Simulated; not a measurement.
# C5H8: the cost of one run

Program: an electronic-structure code, driven from Python. Level of theory: CAM-B3LYP/def2-SVPD. These are calculated values, not measurements.

## 1. The system

Bond lengths: C1–C2 1.528 Å, C2–C3 1.492 Å, C3–C4 1.337 Å, C1–C5 1.528 Å, C4–C5 1.492 Å, C1–H6 1.095 Å, C1–H7 1.098 Å, C2–H8 1.094 Å, C2–H9 1.095 Å, C3–H10 1.081 Å, C4–H11 1.081 Å, C5–H12 1.094 Å, C5–H13 1.095 Å. Angles (14 of 24 angles, heavy atoms first): C1–C2–C3 102.9°, C2–C1–C5 106.3°, C2–C3–C4 111.8°, C3–C4–C5 111.8°, C1–C5–C4 102.9°, C1–C2–H8 111.1°, C1–C2–H9 111.6°, C3–C2–H8 111.9°, C3–C2–H9 110.3°, C2–C1–H6 112.1°, C2–C1–H7 109.7°, C5–C1–H6 112.1°, C5–C1–H7 109.7°, C2–C3–H10 123.5°.

No structure file is read: the coordinates are typed or built in the script.

## 2. Script

File ip_c5h8.py:

```python
# -*- coding: utf-8 -*-
import dft
from rdkit import Chem
from rdkit.Chem import AllChem

config = {
    "basis": "def2-SVPD",
    "functional": "cam_b3lyp",
}


def single_point(molecule, charge=0, unpaired=0):
    calc = molecule.calculation().basis(gaussian=config["basis"]).functional(config["functional"])
    if charge:
        calc = calc.charge(charge)
    if unpaired:
        calc = calc.spin("collinear", total=unpaired)
    report = calc.run().report
    if report["published_state_doubts"]:
        print("  doubts:", report["published_state_doubts"])
    return report["free_energy_ev"]


def main():
    rd = Chem.AddHs(Chem.MolFromSmiles("C1CC=CC1"))
    AllChem.EmbedMolecule(rd, randomSeed=174)
    AllChem.UFFOptimizeMolecule(rd)
    molecule = dft.Crystal.molecule()
    for atom, xyz in zip(rd.GetAtoms(), rd.GetConformer().GetPositions()):
        molecule = molecule.atom(atom.GetSymbol(), xyz.round(5).tolist())

    parent = single_point(molecule, 0, 0)
    cation = single_point(molecule, 1, 1)
    print(f"E(N)   = {parent:.5f} eV")
    print(f"E(N-1) = {cation:.5f} eV  (1 unpaired)")
    print(f"vertical ionisation energy {cation - parent:.3f} eV")


if __name__ == "__main__":
    main()
```

## 3. The run

The run is started by

```console
python ip_c5h8.py
```

Q: Estimate wall time and peak memory on 1 thread of Arm Neoverse V1, shared host.

About 24 s, with a peak of 0.67 GiB.
